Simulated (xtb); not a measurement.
# One shape, several levels: C4H4F2 (SMILES F/C=C\C=C/F)

Wanted: a comparison of 4 runs (GFN-FF, GFN2-xTB, GFN0-xTB, GFN1-xTB) of C4H4F2. 

Program for the calculation: xtb 6.7.1.

4 further runs of the same task are left out: 4 set aside as unsound or not needed.

## (1) Starting point

C4H4F2: 10 atoms, total charge 0, spin state singlet. As SMILES, `F/C=C\C=C/F`. Geometry: relaxed at PBE0-D4/def2-TZVP. This is one conformer, not always the lowest.

Bond lengths: F1–C2 1.337 Å, C2–C3 1.327 Å, C3–C4 1.443 Å, C4–C5 1.327 Å, C5–F6 1.337 Å, C2–H7 1.083 Å, C3–H8 1.083 Å, C4–H9 1.083 Å, C5–H10 1.083 Å. Some angles: F1–C2–C3 122.2°, C2–C3–C4 124.4°, C3–C4–C5 124.4°, C4–C5–F6 122.2°, F1–C2–H7 112.5°, C3–C2–H7 125.3°, C2–C3–H8 116.7°, C4–C3–H8 118.9°, C3–C4–H9 118.9°, C5–C4–H9 116.7°.

## (2) Energy and forces at GFN-FF (run 1)

Contents of coord:

```
$coord
      3.675517312397     -2.378031355229      1.729099404033  f
      2.711568016226     -0.076911853272      2.127831616329  c
      0.665750513706      0.740016750403      0.928233472416  c
     -0.731701955455     -0.716962091683     -0.904422923246  c
     -2.777708430587      0.099588566768     -2.103832094546  c
     -3.741657726759      2.400897041337     -1.705099882250  f
      3.780775057539      0.991350324979      3.506764769468  h
      0.030235617994      2.632388491604      1.379500070977  h
     -0.095998087131     -2.609333832883     -1.355878494419  h
     -3.847104444513     -0.968484638871     -3.482387302460  h
$end
```

The run is started by

```bash
$ xtb coord --chrg 0 --gfnff --grad > out.txt
```

Log:

```text
* xtb version 6.7.1
[...]
         ::                     SUMMARY                     ::
         :::::::::::::::::::::::::::::::::::::::::::::::::::::
         :: total energy              -1.654884152323 Eh    ::
         :: gradient norm              0.029728423016 Eh/a0 ::
         ::.................................................::
         :: bond energy               -1.701680415234 Eh    ::
         :: angle energy               0.003873956553 Eh    ::
         :: torsion energy             0.000000000572 Eh    ::
         :: repulsion energy           0.093222100476 Eh    ::
         :: electrostat energy        -0.045093620781 Eh    ::
         :: dispersion energy         -0.003692133566 Eh    ::
         :: HB energy                 -0.000042802024 Eh    ::
         :: XB energy                  0.000000000000 Eh    ::
         :: bonded atm energy         -0.001471238319 Eh    ::
         :: external energy            0.000000000000 Eh    ::
         :: add. restraining           0.000000000000 Eh    ::
         :: total charge              -0.000000000000 e     ::
[...]
molecular dipole:
                 x           y           z       tot (Debye)
 q only:        0.000       0.000       0.000       0.000
           -------------------------------------------------
          | TOTAL ENERGY               -1.654884152323 Eh   |
          | GRADIENT NORM               0.029728423016 Eh/α |
           -------------------------------------------------
########################################################################
[WARNING] Runtime exception occurred
-1- gfnff_setup: Could not read topology file.
########################################################################
[...]
```

Standard error:

```text
normal termination of xtb
```

It took 0.017 s on 1 thread of Intel Xeon 6975P-C (Granite Rapids), shared host.

## (3) Energy and forces at GFN2-xTB (run 2)

Contents of detailed.inp:

```
$chrg 0
$spin 0
$end
```

Contents of struc.tmol:

```
$coord
      3.675517312397     -2.378031355229      1.729099404033  f
      2.711568016226     -0.076911853272      2.127831616329  c
      0.665750513706      0.740016750403      0.928233472416  c
     -0.731701955455     -0.716962091683     -0.904422923246  c
     -2.777708430587      0.099588566768     -2.103832094546  c
     -3.741657726759      2.400897041337     -1.705099882250  f
      3.780775057539      0.991350324979      3.506764769468  h
      0.030235617994      2.632388491604      1.379500070977  h
     -0.095998087131     -2.609333832883     -1.355878494419  h
     -3.847104444513     -0.968484638871     -3.482387302460  h
$end
```

The run is started by

```bash
$ xtb struc.tmol -I detailed.inp --grad --json > xtb.out 2> xtb.err
```

Log, shortened:

```text
* xtb version 6.7.1
[...]
          :  # basis functions                  28          :
[...]
          :  # electrons                        34          :
[...]
          :  Hamiltonian                  GFN2-xTB          :
[...]
          :  net charge                          0          :
          :  unpaired electrons                  0          :
[...]
   *** convergence criteria satisfied after 10 iterations ***
[...]
         ::                     SUMMARY                     ::
         :::::::::::::::::::::::::::::::::::::::::::::::::::::
         :: total energy             -20.009308035438 Eh    ::
         :: gradient norm              0.010923971866 Eh/a0 ::
         :: HOMO-LUMO gap              3.577916137428 eV    ::
         ::.................................................::
         :: SCC energy               -20.226106347709 Eh    ::
         :: -> isotropic ES            0.020101032737 Eh    ::
         :: -> anisotropic ES          0.000236938602 Eh    ::
         :: -> anisotropic XC         -0.000366335927 Eh    ::
         :: -> dispersion             -0.004855648142 Eh    ::
         :: repulsion energy           0.216798312271 Eh    ::
         :: add. restraining           0.000000000000 Eh    ::
         :: total charge              -0.000000000000 e     ::
         :::::::::::::::::::::::::::::::::::::::::::::::::::::
[...]
        17        2.0000           -0.4038551             -10.9895 (HOMO)
        18                         -0.2723691              -7.4115 (LUMO)
[...]
molecular dipole:
                 x           y           z       tot (Debye)
 q only:        0.000      -0.000       0.000
   full:        0.000      -0.000       0.000       0.001
molecular quadrupole (traceless):
[...]
          | TOTAL ENERGY              -20.009308035438 Eh   |
          | GRADIENT NORM               0.010923971866 Eh/α |
          | HOMO-LUMO GAP               3.577916137428 eV   |
           -------------------------------------------------
[...]
```

Standard error:

```text
normal termination of xtb
```

It took 0.021 s on 1 thread of Intel Xeon 6975P-C (Granite Rapids), shared host.

Run 3 isn't shown in full; the table further down has it.

## (4) Energy and gradient at GFN1-xTB (run 4)

coord is that of step 2.

The run is started by

```bash
$ xtb --grad --gfn 1 --json -- coord > coord.out
```

Log:

```text
* xtb version 6.7.1
[...]
          :  # basis functions                  32          :
[...]
          :  # electrons                        34          :
[...]
          :  Hamiltonian                  GFN1-xTB          :
[...]
          :  net charge                          0          :
          :  unpaired electrons                  0          :
[...]
   *** convergence criteria satisfied after 10 iterations ***
[...]
         ::                     SUMMARY                     ::
         :::::::::::::::::::::::::::::::::::::::::::::::::::::
         :: total energy             -20.840057900645 Eh    ::
         :: gradient norm              0.010015943297 Eh/a0 ::
         :: HOMO-LUMO gap              3.638113449031 eV    ::
         ::.................................................::
         :: SCC energy               -21.043909650645 Eh    ::
         :: -> electrostatic           0.032204032286 Eh    ::
         :: repulsion energy           0.206717638119 Eh    ::
         :: dispersion energy         -0.002865888119 Eh    ::
         :: halogen bond corr.         0.000000000000 Eh    ::
         :: add. restraining           0.000000000000 Eh    ::
         :: total charge               0.000000000000 e     ::
         :::::::::::::::::::::::::::::::::::::::::::::::::::::
[...]
        17        2.0000           -0.4257022             -11.5839 (HOMO)
        18                         -0.2920040              -7.9458 (LUMO)
[...]
     #   Z sym  total        # sym  WBO       # sym  WBO       # sym  WBO
 ---------------------------------------------------------------------------
     1   9 f    1.097 --     2 c    0.954
     2   6 c    3.866 --     3 c    1.802     7 h    0.966     1 f    0.954
                             5 c    0.117
     3   6 c    3.991 --     2 c    1.802     4 c    1.124     8 h    0.964
     4   6 c    3.991 --     5 c    1.802     3 c    1.124     9 h    0.964
     5   6 c    3.866 --     4 c    1.802    10 h    0.966     6 f    0.954
                             2 c    0.117
     6   9 f    1.097 --     5 c    0.954
     7   1 h    1.009 --     2 c    0.966
     8   1 h    1.002 --     3 c    0.964
     9   1 h    1.002 --     4 c    0.964
    10   1 h    1.009 --     5 c    0.966
 ---------------------------------------------------------------------------
[...]
          | TOTAL ENERGY              -20.840057900645 Eh   |
          | GRADIENT NORM               0.010015943297 Eh/α |
          | HOMO-LUMO GAP               3.638113449031 eV   |
           -------------------------------------------------
[...]
```

Standard error:

```text
normal termination of xtb
```

Wall time 0.025 s (1 thread of Intel Xeon 6975P-C (Granite Rapids), shared host).

## (5) The series

```
run     level  energy (Eh)  dipole moment (D)  dispersion energy (kJ/mol)  largest force (eV/Å)  wall time
  1    GFN-FF    -1.654884               0.00                       -9.69                 0.698    0.017 s
  2  GFN2-xTB   -20.009308               0.00                      -12.75                 0.222    0.021 s
  3  GFN0-xTB   -18.337840               0.00                       -6.09                 0.853    0.021 s
  4  GFN1-xTB   -20.840058               0.00                       -7.52                 0.228    0.025 s
```

## (6) Outcome

| quantity | value |
| --- | --- |
| run 4: total energy | -20.84006 Eh |
| run 4: dipole moment | 0.00 D |
| run 4: HOMO energy | -11.58 eV |
| run 4: LUMO energy | -7.95 eV |
| run 4: HOMO–LUMO gap | 3.64 eV |
| run 4: dispersion energy | -7.52 kJ/mol |
| run 4: largest force on an atom | 0.228 eV/Å |

In words: Over runs 2, 3, 4 the HOMO–LUMO gap runs from 3.23 eV (GFN0-xTB) to 3.64 eV (GFN1-xTB). Force-field and semi-empirical energies have zeros of their own, so their totals don't compare. All runs together took 0.084 s, the longest 0.025 s.
